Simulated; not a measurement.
The input, for the program:

```yaml
crystal:
  periodic: [false, false, false]
  atoms:
    - {symbol: P, position_ang: [0.041622, 0.000000, 0.000000]}
    - {symbol: H, position_ang: [0.182325, 0.000000, -1.504740]}
    - {symbol: H, position_ang: [-0.821841, 1.169392, 0.000000]}
    - {symbol: H, position_ang: [-0.821841, -1.169392, 0.000000]}
    - {symbol: H, position_ang: [0.182325, 0.000000, 1.504740]}
basis:
  gaussian: {orbitals: 6-31G}
total_charge: -1
hamiltonian: {pseudopotentials: {relativity: none}}
correlation: {active_space: {window: {electrons: 2, orbitals: 2}, fixed_orbitals: true}}
```

```sh
$ dft run in.yaml --threads 1 --pin off --events-out ev --progress --plain --max-ram 2393MiB
```

The program prints:

```
268 factors; integrals over basis functions are off by at most 2.5e-4 eV
mean field evaluation 1: about -9327.2492 eV, gradient 1.3e1 eV
mean field evaluation 2: about -9327.2531 eV, gradient 1.3e1 eV
mean field evaluation 4: about -9328.0354 eV, gradient 8.5e-1 eV
mean field evaluation 8: about -9328.0454 eV, gradient 9.3e-3 eV
mean field -9328.04539437 eV, -342.7993454669 hartree, gradient 6.7e-7 eV, S^2 0.000000; 0 other end points of the search recorded, 0 dependent functions left out
reference -9328.04539437 eV, -342.7993454669 hartree; 10, 10 occupied and 11, 11 virtual orbitals, 268 factors
state -9328.06728648 eV, -342.8001499870 hartree
Total energy: -9328.06728648 eV, -342.8001499870 hartree
```

Ran on 1 thread of Arm Neoverse V1, shared host: 0.12 s wall, 0.06 GiB peak host memory.
